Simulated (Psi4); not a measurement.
# NO+ (nitrosonium) at TPSS/aug-cc-pVTZ, part 2 of 2

Psi4 1.11. Earlier steps stand in the parts before.

## Step 3: The distorted shape

calc.dat

```
memory 1.6 GB

molecule system {
  1 1
  N
  O 1 1.2227
  symmetry c1
  no_reorient
  no_com
}

set {
  basis                aug-cc-pVTZ
  puream               true
  e_convergence        1e-09
  d_convergence        1e-08
  scf_type             pk
  dft_radial_points    99
  dft_spherical_points 590
}

E = gradient('tpss')
print_variables()
```

On the command line:

```sh
$ psi4 -n 1 calc.dat calc.out
```

calc.out:

```text
Psi4 1.11 release

gradient() will perform analytic gradient computation.

   => Loading Basis Set <=

    Name: AUG-CC-PVTZ
    Role: ORBITAL
    Keyword: BASIS

         ---------------------------------------------------------
                                   SCF
                              RKS Reference
                        1 Threads,   1525 MiB Core
         ---------------------------------------------------------

  ==> Geometry <==

    Molecular point group: c1
    Full point group: C_inf_v

    Geometry (in Angstrom), charge = 1, multiplicity = 1:

       Center              X                  Y                   Z               Mass
    ------------   -----------------  -----------------  -----------------  -----------------
         N            0.000000000000     0.000000000000    -0.651943113603    14.003074004430
         O            0.000000000000     0.000000000000     0.570756886397    15.994914619570

  Running in c1 symmetry.

  Rotational constants: A = ************  B =      1.51023  C =      1.51023 [cm^-1]
  Rotational constants: A = ************  B =  45275.59859  C =  45275.59859 [MHz]
  Nuclear repulsion =   24.236463398642353

  Charge       = 1
  Multiplicity = 1
  Electrons    = 14
  Nalpha       = 7
  Nbeta        = 7

  ==> Algorithm <==

  SCF Algorithm Type is PK.
  DIIS enabled.
  MOM disabled.
  Fractional occupation disabled.
  Guess Type is SAD.
  Energy threshold   = 1.00e-09
  Density threshold  = 1.00e-08
  Integral threshold = 1.00e-12

  ==> Primary Basis <==

  Basis Set: AUG-CC-PVTZ
    Blend: AUG-CC-PVTZ
    Number of shells: 28
    Number of basis functions: 92
    Number of Cartesian functions: 110
    Spherical Harmonics?: true
    Max angular momentum: 3

  ==> DFT Potential <==

   => LibXC <=

    Version 7.1.2

   => Composite Functional: TPSS <=

    TPSS Meta-GGA XC Functional

    Deriv               =              1
    GGA                 =           TRUE
    Meta                =           TRUE

    Exchange Hybrid     =          FALSE
    MP2 Hybrid          =          FALSE

   => Exchange Functionals <=

    1.0000   XC_MGGA_X_TPSS

   => Correlation Functionals <=

    1.0000   XC_MGGA_C_TPSS

   => LibXC Density Thresholds  <==

    XC_MGGA_C_TPSS:  1.00E-15
    XC_MGGA_X_TPSS:  1.00E-15

   => Molecular Quadrature <=

    Radial Scheme          =       TREUTLER
    Pruning Scheme         =           NONE
    Nuclear Scheme         =       TREUTLER

    Blocking Scheme        =         OCTREE
    BS radius alpha        =              1
    Pruning alpha          =              1
    Radial Points          =             99
    Spherical Points       =            590
    Total Points           =         115284
    Total Blocks           =            934
    Max Points             =            255
    Max Functions          =             92
    Weights Tolerance      =       1.00E-15

  ==> Integral Setup <==

  Using in-core PK algorithm.
   Calculation information:
      Number of atoms:                   2
      Number of AO shells:              28
      Number of primitives:             60
      Number of atomic orbitals:       110
      Number of basis functions:        92

      Integral cutoff                 1.00e-12
      Number of threads:                 1

  Performing in-core PK
  Using 18305562 doubles for integral storage.
  We computed 82621 shell quartets total.
  Whereas there are 82621 unique shell quartets.

  ==> DiskJK: Disk-Based J/K Matrices <==

    J tasked:                  Yes
    K tasked:                   No
    wK tasked:                  No
    Memory [MiB]:              546
    Schwarz Cutoff:          1E-12

  Cached 50.0% of DFT collocation blocks in 0.358 [GiB].

  Minimum eigenvalue in the overlap matrix is 3.3925598783E-04.
  Reciprocal condition number of the overlap matrix is 6.9845287889E-05.
    Using symmetric orthogonalization.

  ==> Pre-Iterations <==

  SCF Guess: Superposition of Atomic Densities via on-the-fly atomic UHF (no occupation information).

   -------------------------
    Irrep   Nso     Nmo
   -------------------------
     A         92      92
   -------------------------
    Total      92      92
   -------------------------

  ==> Iterations <==

                        Total Energy        Delta E     RMS |[F,P]|

   @RKS iter SAD:  -129.50571814415085   -1.29506e+02   0.00000e+00
   @RKS iter   1:  -129.55646158951629   -5.07434e-02   1.59816e-03 ADIIS/DIIS
   @RKS iter   2:  -129.46619263101192    9.02690e-02   5.88691e-03 ADIIS/DIIS
   @RKS iter   3:  -129.56119734464082   -9.50047e-02   1.25400e-03 ADIIS/DIIS
   @RKS iter   4:  -129.56574810126094   -4.55076e-03   9.47862e-05 DIIS
   @RKS iter   5:  -129.56576461905752   -1.65178e-05   3.97580e-05 DIIS
   @RKS iter   6:  -129.56576958366770   -4.96461e-06   1.43647e-06 DIIS
   @RKS iter   7:  -129.56576958942446   -5.75676e-09   3.04712e-07 DIIS
   @RKS iter   8:  -129.56576958969973   -2.75264e-10   9.26628e-09 DIIS
  Energy and wave function converged.

  ==> Post-Iterations <==

   Electrons on quadrature grid:
      Ntotal   =   13.9999999920 ; deviation = -8.042e-09

    Orbital Energies [Eh]
    ---------------------

    Doubly Occupied:

       1A    -19.511876     2A    -14.761053     3A     -1.563144
       4A     -1.059749     5A     -0.863794     6A     -0.863794
       7A     -0.847807

    Virtual:

       8A     -0.586426     9A     -0.586426    10A     -0.203193
      11A     -0.176525    12A     -0.128537    13A     -0.128537
      14A     -0.093412    15A     -0.066006    16A     -0.041030
      17A     -0.041030    18A      0.035520    19A      0.035520
      20A      0.052881    21A      0.184189    22A      0.184189
      23A      0.198986    24A      0.254470    25A      0.254470
      26A      0.294588    27A      0.314765    28A      0.314765
      29A      0.342769    30A      0.367862    31A      0.367862
      32A      0.570907    33A      0.649466    34A      0.649466
      35A      0.844716    36A      0.856088    37A      0.856088
      38A      0.928097    39A      0.928097    40A      0.999098
      41A      0.999098    42A      1.101222    43A      1.110002
      44A      1.110002    45A      1.343285    46A      1.343285
      47A      1.381970    48A      1.516770    49A      1.516771
      50A      1.544403    51A      1.544403    52A      1.752283
      53A      1.846609    54A      1.846609    55A      1.950243
      56A      1.991193    57A      1.991193    58A      2.011715
      59A      2.011715    60A      2.590015    61A      2.886542
      62A      2.886542    63A      3.112663    64A      3.546874
      65A      3.546874    66A      4.015125    67A      4.015127
      68A      4.028767    69A      4.028767    70A      4.139396
      71A      4.178735    72A      4.178735    73A      4.183396
      74A      4.183396    75A      4.421038    76A      4.505244
      77A      4.722312    78A      4.722312    79A      5.575516
      80A      5.575516    81A      5.829385    82A      5.829385
      83A      5.993333    84A      5.993336    85A      6.261366
      86A      6.261366    87A      6.408694    88A      6.458650
      89A      6.458650    90A      6.607090    91A     11.103895
      92A     12.673908

    Final Occupation by Irrep:
              A
    DOCC [     7 ]
    NA   [     7 ]
    NB   [     7 ]

  @RKS Final Energy:  -129.56576958969973

   => Energetics <=

    Nuclear Repulsion Energy =             24.2364633986423534
    One-Electron Energy =                -218.4761067929763954
    Two-Electron Energy =                  79.5336370957976868
    DFT Exchange-Correlation Energy =     -14.8597632911633575
    Empirical Dispersion Energy =           0.0000000000000000
    VV10 Nonlocal Energy =                  0.0000000000000000
    Total Energy =                       -129.5657695896997268

Computation Completed

Properties will be evaluated at   0.000000,   0.000000,   0.000000 [a0]

Properties computed using the SCF density matrix

 Multipole Moments:

 ------------------------------------------------------------------------------------
     Multipole            Electronic (a.u.)      Nuclear  (a.u.)        Total (a.u.)
 ------------------------------------------------------------------------------------

 L = 1.  Multiply by 2.5417464519 to convert [e a0] to [Debye]
 Dipole X            :         -0.0000000            0.0000000           -0.0000000
 Dipole Y            :          0.0000000            0.0000000            0.0000000
 Dipole Z            :         -0.2637281            0.0046361           -0.2590921
 Magnitude           :                                                    0.2590921

 ------------------------------------------------------------------------------------

	total time  =          7 seconds =       0.12 minutes

         ------------------------------------------------------------
                                   SCF GRAD
         ------------------------------------------------------------

  ==> Geometry <==

    Molecular point group: c1
    Full point group: C_inf_v

    Geometry (in Angstrom), charge = 1, multiplicity = 1:

       Center              X                  Y                   Z               Mass
    ------------   -----------------  -----------------  -----------------  -----------------
         N            0.000000000000     0.000000000000    -0.651943113603    14.003074004430
         O            0.000000000000     0.000000000000     0.570756886397    15.994914619570

  Nuclear repulsion =   24.236463398642353

  ==> Basis Set <==

  Basis Set: AUG-CC-PVTZ
    Blend: AUG-CC-PVTZ
    Number of shells: 28
    Number of basis functions: 92
    Number of Cartesian functions: 110
    Spherical Harmonics?: true
    Max angular momentum: 3

  ==> DirectJKGrad: Integral-Direct SCF Gradients <==

    Gradient:                    1
    J tasked:                  Yes
    K tasked:                   No
    wK tasked:                  No
    Integrals threads:           1
    Schwarz Cutoff:          1E-12

  ==> DFT Potential <==

   => LibXC <=

    Version 7.1.2

   => Composite Functional: TPSS <=

    TPSS Meta-GGA XC Functional

    Deriv               =              1
    GGA                 =           TRUE
    Meta                =           TRUE

    Exchange Hybrid     =          FALSE
    MP2 Hybrid          =          FALSE

   => Exchange Functionals <=

    1.0000   XC_MGGA_X_TPSS

   => Correlation Functionals <=

    1.0000   XC_MGGA_C_TPSS

   => LibXC Density Thresholds  <==

    XC_MGGA_C_TPSS:  1.00E-15
    XC_MGGA_X_TPSS:  1.00E-15

   => Molecular Quadrature <=

    Radial Scheme          =       TREUTLER
    Pruning Scheme         =           NONE
    Nuclear Scheme         =       TREUTLER

    Blocking Scheme        =         OCTREE
    BS radius alpha        =              1
    Pruning alpha          =              1
    Radial Points          =             99
    Spherical Points       =            590
    Total Points           =         115284
    Total Blocks           =            934
    Max Points             =            255
    Max Functions          =             92
    Weights Tolerance      =       1.00E-15

  -Total Gradient:
     Atom            X                  Y                   Z
    ------   -----------------  -----------------  -----------------
       1        0.000000000000    -0.000000000000    -0.259615628344
       2       -0.000000000000     0.000000000000     0.259617297421

	total time  =          3 seconds =       0.05 minutes

  Variable Map:
  ----------------------------------------------------------------------------
  "CURRENT ENERGY"              =>    -129.565769589700
  "CURRENT REFERENCE ENERGY"    =>    -129.565769589700
  "DD SOLVATION ENERGY"         =>       0.000000000000
  "DFT FUNCTIONAL TOTAL ENERGY" =>    -129.565769589700
  "DFT TOTAL ENERGY"            =>    -129.565769589700
  "DFT VV10 ENERGY"             =>       0.000000000000
  "DFT XC ENERGY"               =>     -14.859763291163
  "GRID ELECTRONS ALPHA"        =>       6.999999995979
  "GRID ELECTRONS BETA"         =>       6.999999995979
  "GRID ELECTRONS TOTAL"        =>      13.999999991958
  "NUCLEAR REPULSION ENERGY"    =>      24.236463398642
  "ONE-ELECTRON ENERGY"         =>    -218.476106792976
  "PCM POLARIZATION ENERGY"     =>       0.000000000000
  "PE ENERGY"                   =>       0.000000000000
  "SCF ITERATION ENERGY"        =>    -129.565769589700
  "SCF ITERATIONS"              =>       8.000000000000
  "SCF TOTAL ENERGY"            =>    -129.565769589700
  "TWO-ELECTRON ENERGY"         =>      79.533637095798
  "XC GRID RADIAL POINTS"       =>      99.000000000000
  "XC GRID SPHERICAL POINTS"    =>     590.000000000000
  "XC GRID TOTAL POINTS"        =>  115284.000000000000

  Array Variable Map:
  ----------------------------------------------------------------------------
  "CURRENT DIPOLE"              =>      -0.000000000000 ... -0.259092076681 1 by 3
  "CURRENT GRADIENT"            =>       0.000000000000 ... 0.259617297421 2 by 3
  "DFT TOTAL GRADIENT"          =>       0.000000000000 ... 0.259617297421 2 by 3
  "SCF DIPOLE"                  =>      -0.000000000000 ... -0.259092076681 1 by 3
  "SCF TOTAL ENERGIES"          =>    -129.505718144151 ... -129.565769589700 1 by 9
  "SCF TOTAL GRADIENT"          =>       0.000000000000 ... 0.259617297421 2 by 3

    Psi4 run time: 0:00:10.20
```

It took 11 s on 1 thread of Intel Xeon 6975P-C (Granite Rapids), shared host; peak memory 0.73 GiB.

## Step 4: Summary of results

The summary covers parts 1 to 2.

At TPSS/aug-cc-pVTZ:

| quantity | value |
| --- | --- |
| first shape: total energy | -129.61241 Eh |
| first shape: HOMO energy | -23.39 eV |
| first shape: LUMO energy | -14.39 eV |
| first shape: HOMO–LUMO gap | 9.00 eV |
| first shape: largest force on an atom | 0.662 eV/Å |
| distorted shape: total energy | -129.56577 Eh |
| distorted shape: HOMO energy | -23.07 eV |
| distorted shape: LUMO energy | -15.96 eV |
| distorted shape: HOMO–LUMO gap | 7.11 eV |
| distorted shape: largest force on an atom | 13.350 eV/Å |
| energy change with the N1–O2 bond stretched from 1.063 to 1.223 Å | 1.269 eV |

What this shows: With the N1–O2 bond stretched from 1.063 to 1.223 Å the energy rises by 1.27 eV (29 kcal/mol). The first shape isn't relaxed at this level, so the change isn't measured from a minimum. The largest force (first shape) is 0.66 eV/Å: the shape isn't a stationary point for this species at this level.
